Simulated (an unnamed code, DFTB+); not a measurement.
Ligand exchange: C3H9N + NH3 → C2H8N2 + CH4

Species: C3H9N (ethylmethylamine) `CCNC`, singlet; NH3 (ammonia) `N`, singlet; C2H8N2 (ethylhydrazine) `CCNN`, singlet; CH4 (methane) `C`, singlet. The partners trade CH3 for NH2: N–CH3 and H–NH2 bonds give way to N–NH2 and H–CH3.

Shapes, held fixed at every level: PBE0-D4/def2-TZVP. Flexible molecules stand in one conformer, not always the lowest. Programs: unnamed code, DFTB+ 25.1. Electronic energies: no zero-point or thermal term.

**Question.** Estimate ΔE of this reaction.

**Answer.** The highest level, CCSD(T)/CBS estimate, gives ΔE = +88.2 kJ/mol; the levels span +80.0 to +92.0. The column of differences is taken from that level and isn't an error. No measured value is set beside it here. The CBS estimate extrapolates MP2 from def2-TZVPP and def2-QZVPP and adds CCSD(T) − MP2 in the triple-zeta set, cores frozen.

| level | kind | ΔE (kJ/mol) | less CCSD(T)/CBS estimate |
| --- | --- | --- | --- |
| DFTB3-D3(BJ) | semi-empirical | +82.7 | -5.5 |
| HF/def2-TZVPP | Hartree–Fock | +88.4 | +0.2 |
| r2SCAN-D4/def2-TZVPP | meta-GGA | +81.3 | -6.9 |
| B3LYP-D4/def2-TZVPP | global hybrid | +80.0 | -8.2 |
| wB97M-V/def2-TZVPP | range-separated hybrid | +82.2 | -6.0 |
| B2PLYP/def2-TZVPP | double hybrid | +84.2 | -4.0 |
| MP2/def2-TZVPP | perturbation theory | +92.0 | +3.8 |
| CCSD(T)/def2-TZVPP | coupled cluster or CI | +86.7 | -1.5 |
| CCSD(T)/CBS estimate | coupled cluster or CI | +88.2 | 0.0 |

Hardware: 1 to 4 threads of various AMD EPYC and Intel Xeon processors (where recorded). The unnamed code was a development build.
